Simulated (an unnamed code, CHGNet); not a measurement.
For CdIn2Te4 (I-4, No. 82), the machine-learned potential CHGNet-r²SCAN (trained on r²SCAN data) gives:

```
Quantity                     Result
-------------------  --------------
lattice parameter a         6.478 Å
lattice parameter c        12.455 Å
formation enthalpy   -0.546 eV/atom
```

What does PBEsol in the unnamed code (PAW) give for the same quantities?


- lattice constant a: 6.241 Å (shrinks by 3.7 %)
- lattice parameter c: 12.401 Å (shrinks by 0.4 %)
- formation enthalpy: -0.323 eV/atom (moves by +0.223 eV/atom)

Changes are worked out from the printed values.

Unless a cell is named, each level is at its own relaxed cell (CHGNet-r²SCAN 37.34, PBEsol 34.50 Å³/atom).

Levels without +SOC leave out spin–orbit coupling, which shifts energies and cells of such heavy elements.

The unnamed code's density-functional and Hartree–Fock values are scalar-relativistic unless marked +SOC, with PAW data made under PBE.

The unnamed code is a first-principles code.
